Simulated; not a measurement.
Born–Oppenheimer molecular dynamics of C4H6O2 (12 atoms, charge 0, multiplicity 1). It starts at the highest image of a converged band. Of that band: Neighbouring images differ by up to 1.7 eV, so the band resolves the path poorly. A vibrational analysis at the climbing image gives one clearly imaginary mode, 1985i cm⁻¹: a first-order saddle point.

Theory: RKS PBE0-D4/def2-SVP.

```
ensemble                      : NVE (velocity Verlet)
time step                     : 0.5 fs
steps asked                   : 200
starting velocities drawn for : 300 K
seed                          : 5609
```

First frame:

```xyz
12
Properties=species:S:1:pos:R:3
C 0.134 -0.844 1.069
C -0.142 0.222 0.048
C 1.013 0.954 -0.521
O 2.186 0.420 -0.350
C -1.315 0.166 -0.858
O -1.295 1.027 0.236
H 0.915 -1.526 0.704
H -0.777 -1.417 1.289
H 0.495 -0.390 2.003
H 2.091 1.413 -0.962
H -1.266 0.640 -1.846
H -1.960 -0.720 -0.777
```

(1) What does the run give?

(2) What happens to the structure?

(3) How do temperature and energy run in time?

Answers

(1) The run went to its last step.

```json
{
  "steps done": "200",
  "time covered": "100 fs",
  "mean temperature over the second half": "1473 K",
  "spread of the potential energy over the second half": "61.7 meV per atom",
  "mean potential energy of the second half above the start": "-126.5 meV per atom"
}
```

The conserved energy stayed within 1.3 meV per atom of its start (net change -0.31 meV per atom), so the integration is sound. The system heated up, since it started high on the potential surface and ran downhill. A run of 0.1 ps of so small a system gives no equilibrium averages. The orbitals stay closed-shell, which can raise the energy where a bond breaks towards radicals; this wasn't checked here.

(2) The step under study would form O4–H10 and break C3–H10. These pairs go: O4–H10 1.17 → 2.16 Å, C3–H10 1.25 → 1.11 Å. In the last frame they stand as before the step (other bonds may differ from the relaxed reactants and products). These pairs come and go: their bonding changes 11 times, last at 84 of 100 fs, so the outcome isn't settled. It ends as one piece, C4H6O2. Pairs count as bonded within 1.25 times the sum of covalent radii (0.12 Å more for H–H). The details hang on the random start.

(3) 
| time (fs) | T (K) | potential energy less start (eV) | conserved less start (meV/atom) |
| --- | --- | --- | --- |
| 0.0 | 300 | 0.000 | 0.00 |
| 5.0 | 157 | 0.185 | 0.05 |
| 10.0 | 183 | 0.152 | 0.07 |
| 15.0 | 1233 | -1.204 | 0.19 |
| 20.0 | 2153 | -2.399 | -0.36 |
| 25.0 | 552 | -0.324 | 0.11 |
| 30.0 | 1537 | -1.604 | -0.43 |
| 35.0 | 2133 | -2.375 | -0.53 |
| 40.0 | 934 | -0.819 | 0.03 |
| 45.0 | 2549 | -2.919 | -0.98 |
| 50.0 | 1118 | -1.056 | 0.15 |
| 55.0 | 880 | -0.748 | 0.12 |
| 60.0 | 2034 | -2.241 | -0.05 |
| 65.0 | 1048 | -0.967 | -0.04 |
| 70.0 | 1541 | -1.605 | -0.10 |
| 75.0 | 2118 | -2.357 | -0.63 |
| 80.0 | 700 | -0.516 | 0.11 |
| 85.0 | 2005 | -2.209 | -0.44 |
| 90.0 | 1754 | -1.882 | -0.25 |
| 95.0 | 1254 | -1.233 | 0.01 |
| 100.0 | 1891 | -2.061 | -0.31 |

The run took 9 min on 2 threads of Arm Neoverse V2 (shared host), peak memory 0.26 GiB.
